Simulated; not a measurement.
CH₄S, triplet, at the geometry of the source list (a higher spin typed on purpose: for a closed-shell molecule this is an excited state); CCSD(T)/def2-SVP.

Input for the program:
Input:
```yaml
crystal:
  periodic: [false, false, false]
  atoms:
    - {symbol: C, position_ang: [-0.50390000, -0.01360000, 0.01140000]}
    - {symbol: S, position_ang: [1.12520000, 0.78930000, -0.10180000]}
    - {symbol: H, position_ang: [-0.59580000, -0.52580000, 0.96380000]}
    - {symbol: H, position_ang: [-1.23950000, 0.78140000, -0.05410000]}
    - {symbol: H, position_ang: [-0.63110000, -0.70500000, -0.81550000]}
    - {symbol: H, position_ang: [1.84520000, -0.32630000, -0.00380000]}
basis:
  gaussian:
    orbitals: def2-SVP
magnetization: {spin_polarized: true, initial_magnetization: 2}
correlation: {method: ccsd_t}
accuracy: high
```

Output, abridged:

```
Functional definition: HF
1160 factors; integrals over basis functions are off by at most 3.5e-9 eV
mean field evaluation 1: about -11899.2790 eV, gradient 1.5e1 eV
mean field evaluation 2: about -11899.2838 eV, gradient 1.5e1 eV
mean field evaluation 4: about -11901.0559 eV, gradient 2.3e0 eV
mean field evaluation 8: about -11901.2362 eV, gradient 4.5e-1 eV
mean field evaluation 16: about -11901.3499 eV, gradient 1.1e-3 eV
mean field evaluation 32: about -11901.3211 eV, gradient 2.9e-1 eV
mean field evaluation 64: about -11901.1579 eV, gradient 4.9e0 eV
mean field evaluation 96: about -11899.0957 eV, gradient 1.8e-2 eV
mean field evaluation 128: about -11900.8601 eV, gradient 1.6e0 eV
mean field evaluation 160: about -11899.0939 eV, gradient 7.1e-2 eV
mean field evaluation 192: about -11897.4841 eV, gradient 1.5e-3 eV
mean field evaluation 224: about -11898.1819 eV, gradient 2.2e0 eV
mean field -11901.34989265 eV, -437.3665415303 hartree, gradient 1.8e-8 eV, S^2 2.021591; 5 other end points of the search recorded, 0 dependent functions left out
determinant -11901.34989265 eV, -437.3665415303 hartree, with singles and doubles -11909.70685665 eV, -437.6736542925 hartree
determinant -11899.09567099 eV, -437.2837004121 hartree, with singles and doubles -11907.48997144 eV, -437.5921852640 hartree
6 core orbitals not correlated
reference -11901.34989265 eV, -437.3665415303 hartree; 8, 6 occupied and 38, 40 virtual orbitals, 1160 factors
second order -7.32508582 eV of doubles, -0.00000000 eV of singles
cycle   1  -8.35767053 eV  change   -7.1e-4 eV  update   6.0e-3
cycle   2  -8.36233750 eV  change   -4.7e-3 eV  update   5.3e-3
cycle   3  -8.36179486 eV  change    5.4e-4 eV  update   3.6e-3
cycle   4  -8.36206903 eV  change   -2.7e-4 eV  update   2.2e-3
cycle   5  -8.36652594 eV  change   -4.5e-3 eV  update   8.7e-4
cycle   6  -8.36710738 eV  change   -5.8e-4 eV  update   3.9e-4
cycle   7  -8.36680296 eV  change    3.0e-4 eV  update   2.0e-4
cycle   8  -8.36677830 eV  change    2.5e-5 eV  update   7.4e-5
cycle   9  -8.36678697 eV  change   -8.7e-6 eV  update   2.9e-5
cycle  10  -8.36680941 eV  change   -2.2e-5 eV  update   8.8e-6
cycle  11  -8.36681093 eV  change   -1.5e-6 eV  update   3.4e-6
cycle  12  -8.36680933 eV  change    1.6e-6 eV  update   1.3e-6
cycle  13  -8.36680883 eV  change    5.0e-7 eV  update   4.6e-7
cycle  14  -8.36680874 eV  change    8.4e-8 eV  update   1.6e-7
cycle  15  -8.36680871 eV  change    3.0e-8 eV  update   6.8e-8
cycle  16  -8.36680869 eV  change    2.7e-8 eV  update   3.8e-8
cycle  17  -8.36680869 eV  change   -1.4e-9 eV  update   2.4e-8
cycle  18  -8.36680849 eV  change    1.9e-7 eV  update   9.1e-8
cycle  19  -8.36680849 eV  change    5.7e-9 eV  update   2.6e-8
cycle  20  -8.36680848 eV  change    6.5e-9 eV  update   8.6e-9
cycle  21  -8.36680848 eV  change   -1.8e-9 eV  update   5.1e-9
cycle  22  -8.36680849 eV  change   -1.3e-9 eV  update   3.4e-9
cycle  23  -8.36680849 eV  change   -1.3e-9 eV  update   2.3e-9
cycle  24  -8.36680849 eV  change   -1.0e-9 eV  update   1.2e-9
cycle  25  -8.36680849 eV  change  -5.8e-10 eV  update  5.3e-10
perturbative correction -0.23006147 eV, -0.0084546031 hartree
Total energy: -11909.94676261 eV, -437.6824706741 hartree
```
